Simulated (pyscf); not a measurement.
Optimised with ωB97X-D3(BJ)/def2-SVP in PySCF. MP2 and CC: frozen core, UHF for open shells. ΔMP2 is the change of the MP2 total energy from the triple- to the quadruple-zeta basis.

**Question.** For H₃C–CH₂–I (SMILES CCI) -> HI (SMILES I) + H₂C=CH₂ (SMILES C=C), an elimination (singlet surface; C–I, C–H broken, H–I formed), PBE/def2-TZVP gives ΔE‡ = 212.6 kJ/mol and ΔE = +109.7 kJ/mol (zero: the reactant's lowest minimum found). In which direction and how far do B3LYP-D3(BJ)/def2-TZVP, PBE0-D3(BJ)/def2-TZVP, CCSD(T)/def2-TZVPP + ΔMP2(QZVPP) move these?

**Answer.** B3LYP-D3(BJ): ΔE‡ = 226.2 kJ/mol, ΔE = +104.7 kJ/mol; PBE0-D3(BJ): ΔE‡ = 237.6 kJ/mol, ΔE = +124.4 kJ/mol; CCSD(T): ΔE‡ = 255.9 kJ/mol, ΔE = +108.1 kJ/mol. PBE's barrier lies under all of them, by 13.7 to 43.4 kJ/mol. Its reaction energy lies among theirs. Low barriers are usual for a GGA, whose delocalisation error favours stretched bonds. On the reactant side the descent stops at eclipsed iodoethane, which is the top of the methyl rotation and not a minimum, 14.7 kJ/mol over the lowest minimum found and 250.3 kJ/mol under the saddle at ωB97X-D3(BJ)/def2-TZVP. At ωB97X-D3(BJ)/def2-TZVP the barrier from the zero used here is 265.0 kJ/mol. One saddle was located; it need not be the lowest between these sides. The CCSD(T) − MP2 part came from the unnamed code, without density fitting, on the same reference. The frozen core leaves the outer d or s,p core shells of the metals and heavy elements correlated in the MP2 and CC values, and def2-TZVPP describes them poorly, which can shift differences by a few kcal/mol. Elements past Kr carry the def2 core potentials, without spin-orbit coupling.
